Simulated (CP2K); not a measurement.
# AlSiH5 (SMILES [AlH2][SiH3]) in CP2K

Wanted: energy and gradient of AlSiH5.

The calculation is run with CP2K 2026.2.

1 further run of the same task is left out (set aside as unsound or not needed).

## Step 1: The molecule

AlSiH5 has 7 atoms, charge 0, and is taken as a singlet. As SMILES, `[AlH2][SiH3]`. Geometry: a GFN2-xTB relaxation, a rough one for these elements and not checked as a minimum.

Bond lengths: Al1–Si2 2.421 Å, Al1–H3 1.567 Å, Al1–H4 1.566 Å, Si2–H5 1.482 Å, Si2–H6 1.482 Å, Si2–H7 1.482 Å. Angles: Al1–Si2–H5 115.3°, Al1–Si2–H6 115.4°, Al1–Si2–H7 113.1°, Si2–Al1–H3 125.3°, Si2–Al1–H4 126.7°, H5–Si2–H6 103.7°, H5–Si2–H7 104.0°, H6–Si2–H7 104.0°, H3–Al1–H4 108.0°.

## Step 2: The job

mol.inp reads:

```
&GLOBAL
   PROJECT mol
   RUN_TYPE ENERGY_FORCE
   PRINT_LEVEL MEDIUM
&END

&FORCE_EVAL
   METHOD Quickstep
   &DFT
      &QS
         METHOD XTB
         EPS_DEFAULT 1.0E-10
         &XTB
            GFN_TYPE 1
            CHECK_ATOMIC_CHARGES F
         &END
      &END
      &POISSON
         PERIODIC NONE
         POISSON_SOLVER ANALYTIC
      &END
      &SCF
         SCF_GUESS ATOMIC
         EPS_SCF 1.0E-07
         MAX_SCF 150
         ADDED_MOS 2
         &DIAGONALIZATION
            ALGORITHM STANDARD
         &END
         &MIXING
            METHOD BROYDEN_MIXING
            ALPHA 0.2
            NBUFFER 8
         &END
      &PRINT
         &MOMENTS
            PERIODIC F
            REFERENCE COM
            MAX_MOMENT 1
         &END
         &MO ON
            ENERGIES T
            OCCUPATION_NUMBERS T
            NDIGITS 6
            &EACH
               QS_SCF 0
            &END
            ADD_LAST NUMERIC
         &END
         &HIRSHFELD OFF
         &END
      &END
   &END
   &SUBSYS
      &CELL
         ABC 13.4 14.4 12.2
         PERIODIC NONE
      &END
      &COORD
         UNIT bohr
         Al    -0.6606105    -2.5271496     0.1580189
         Si     0.4676127     1.8976630    -0.1286903
         H      1.1261256    -4.6905081     1.1020505
         H     -3.2683002    -3.7361586    -0.5487387
         H      0.3030932     3.0085763    -2.6935967
         H     -1.0704543     3.6314489     1.4426736
         H      3.1025146     2.4161471     0.6683016
      &END
      &TOPOLOGY
         &CENTER_COORDINATES
         &END
      &END
   &END
   &PRINT
      &FORCES ON
      &END
   &END
&END
```

On the command line:

```sh
$ OMP_NUM_THREADS=1 cp2k.psmp -i mol.inp > mol.out 2>&1
```

Log:

```text
Possible matches for unknown subsection

 MOMENTS

   subsection MOMENTS in section %__ROOT__%FORCE_EVAL%DFT%ENERGY_CORRECTION%PRINT score:  110
   subsection MOMENTS in section %__ROOT__%FORCE_EVAL%DFT%REAL_TIME_PROPAGATION%PRINT score:  110
   subsection MOMENTS in section %__ROOT__%FORCE_EVAL%DFT%PRINT score:  110
   subsection MOMENTS_FT in section %__ROOT__%FORCE_EVAL%DFT%REAL_TIME_PROPAGATION%PRINT score:  107
   enum SILENT in section %__ROOT__%GLOBAL%PRINT for keyword _SECTION_PARAMETERS_ score:  106

 *******************************************************************************
 *   ___                                                                       *
 *  /   \                                                                      *
 * [ABORT]                                                                     *
 *  \___/               unknown subsection MOMENTS of section PRINT            *
 *    |                                                                        *
 *  O/|                                                                        *
 * /| |                                                                        *
 * / \                                               input/input_parsing.F:192 *
 *******************************************************************************

 ===== Routine Calling Stack =====

            6 section_vals_parse
            5 section_vals_parse
            4 section_vals_parse
            3 section_vals_parse
            2 section_vals_parse
            1 read_input

Program received signal SIGABRT: Process abort signal.

Backtrace for this error:
#0  0x4c987a6ef957 in ???
#1  0x4c989afa4cac in __pthread_kill_implementation
#2  0x4c989af4bfb7 in raise
#3  0x4c989af35d37 in abort
#4  0x4c987adc2d83 in ???
#5  0x4c987adc4297 in ???
#6  0x4c987af33e77 in ???
#7  0x4c987af338f7 in ???
#8  0x4c987af338f7 in ???
#9  0x4c987af338f7 in ???
#10  0x4c987af338f7 in ???
#11  0x4c987a809807 in ???
#12  0x4c987b074e8b in ???
#13  0x4c987b079d0b in ???
#14  0x4c987a790db3 in ???
#15  0x4c987a78ef13 in ???
#16  0x4c989af36573 in __libc_start_call_main
#17  0x4c989af36657 in __libc_start_main_impl
#18  0x4c987a78f06f in ???
#19  0xffffffffffffffff in ???
```

Wall time 0.3 s (1 thread of Arm Neoverse V1, shared host).

## Step 3: What went wrong

The input was rejected.

The telling line is `\___/               unknown subsection MOMENTS of section PRINT`. What is wrong: a section of the input isn't closed.
